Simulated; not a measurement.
Species: OS, SMILES `O=S` (charge 0, multiplicity 1).

Problem. Give a relaxed geometry from B3LYP-D3(BJ)/def2-TZVP.

Solution. The end point of a relaxation of the closed-shell singlet, an excited state of sulfur monoxide (the ground state is a triplet).
Z-matrix (Å, degrees):
```
O
S 1 1.4908
```
